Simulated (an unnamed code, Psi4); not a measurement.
Two rigid molecules brought together: CH4 ··· Br2 (SMILES C and BrBr). Monomers: optimised at B3LYP-D3(BJ) (def2-TZVP), held rigid. Orientation: lowest of the rigid-body minima from ten starts at GFN2-xTB. R is the distance of the centres of mass, along which the second monomer moves.

Methods: PBE/def2-TZVP, counterpoise-corrected (Psi4); PBE-D3(BJ)/def2-TZVP, counterpoise-corrected (Psi4); M06-2X/def2-TZVP, counterpoise-corrected (Psi4); CCSD(T)/aug-cc-pVTZ = unnamed code with CCSD(T) on RHF/aug-cc-pVTZ, cores with 3d frozen, counterpoise-corrected.

Interaction energies in kJ/mol; the last columns give the difference from CCSD(T):

```
R / Å  PBE/def2-TZVP  PBE-D3(BJ)/def2-TZVP  M06-2X/def2-TZVP  CCSD(T)/aug-cc-pVTZ  PBE/def2-TZVP − CCSD(T)/aug-cc-pVTZ  PBE-D3(BJ)/def2-TZVP − CCSD(T)/aug-cc-pVTZ  M06-2X/def2-TZVP − CCSD(T)/aug-cc-pVTZ
-----  -------------  --------------------  ----------------  -------------------  -----------------------------------  ------------------------------------------  --------------------------------------
4.37            6.48                  2.62             12.66                11.54                                -5.06                                       -8.92                                    1.12
4.49            3.01                 -0.56              6.96                 5.89                                -2.87                                       -6.45                                    1.07
4.70            0.12                 -2.98              1.80                 0.67                                -0.55                                       -3.65                                    1.13
4.95           -0.88                 -3.46             -0.06                -1.50                                 0.61                                       -1.96                                    1.43
5.13           -0.99                 -3.21             -0.31                -1.84                                 0.86                                       -1.36                                    1.54
5.41           -0.83                 -2.56             -0.39                -1.66                                 0.83                                       -0.90                                    1.28
5.66           -0.61                 -1.97             -0.47                -1.31                                 0.69                                       -0.66                                    0.84
6.01           -0.34                 -1.28             -0.49                -0.87                                 0.53                                       -0.41                                    0.38
6.48           -0.10                 -0.66             -0.31                -0.49                                 0.39                                       -0.17                                    0.18
7.07            0.02                 -0.28             -0.09                -0.25                                 0.27                                       -0.03                                    0.16
8.08            0.03                 -0.08              0.02                -0.09                                 0.12                                        0.01                                    0.11
9.48            0.01                 -0.02              0.01                -0.03                                 0.04                                        0.00                                    0.04
```

PBE/def2-TZVP is furthest from CCSD(T)/aug-cc-pVTZ at 4.37 (-5.06 kJ/mol, below); its mean absolute difference over the points is 1.07 kJ/mol.

PBE-D3(BJ)/def2-TZVP is furthest from CCSD(T)/aug-cc-pVTZ at 4.37 (-8.92 kJ/mol, below); its mean absolute difference over the points is 2.04 kJ/mol.

M06-2X/def2-TZVP is furthest from CCSD(T)/aug-cc-pVTZ at 5.13 (1.54 kJ/mol, above); its mean absolute difference over the points is 0.77 kJ/mol.
